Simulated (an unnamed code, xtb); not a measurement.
**Redistribution: C2H5F + C3H8O2 → CH3FO + C4H10O**

Species: C2H5F `CCF`, singlet; C3H8O2 (1,2-propanediol) `CC(O)CO`, singlet; CH3FO `OCF`, singlet; C4H10O (2-methyl-1-propanol) `CC(C)CO`, singlet. The partners trade CH3 for OH; both sit on C, so the bond types are kept.

Shapes, held fixed at every level: PBE0-D4/def2-TZVP. Flexible molecules stand in one conformer, not always the lowest. Programs: unnamed code, xtb 6.7.1. Electronic energies: no zero-point or thermal term.

| level | kind | ΔE (kJ/mol) | less CCSD(T)/CBS estimate |
| --- | --- | --- | --- |
| GFN2-xTB | semi-empirical | -14.5 | -7.4 |
| HF/def2-TZVPP | Hartree–Fock | -2.2 | +4.9 |
| r2SCAN-D4/def2-TZVPP | meta-GGA | -7.2 | -0.1 |
| B3LYP-D4/def2-TZVPP | global hybrid | -6.2 | +0.9 |
| wB97M-V/def2-TZVPP | range-separated hybrid | -6.9 | +0.2 |
| wB97X-V/def2-TZVPP | range-separated hybrid | -6.5 | +0.6 |
| MP2/def2-TZVPP | perturbation theory | -11.9 | -4.8 |
| CCSD(T)/CBS estimate | coupled cluster or CI | -7.1 | 0.0 |

The highest level, CCSD(T)/CBS estimate, gives ΔE = -7.1 kJ/mol; the levels span -14.5 to -2.2. The column of differences is taken from that level and isn't an error. No measured value is set beside it here. The CBS estimate extrapolates MP2 from def2-TZVPP and def2-QZVPP and adds CCSD(T) − MP2 in the triple-zeta set, cores frozen.
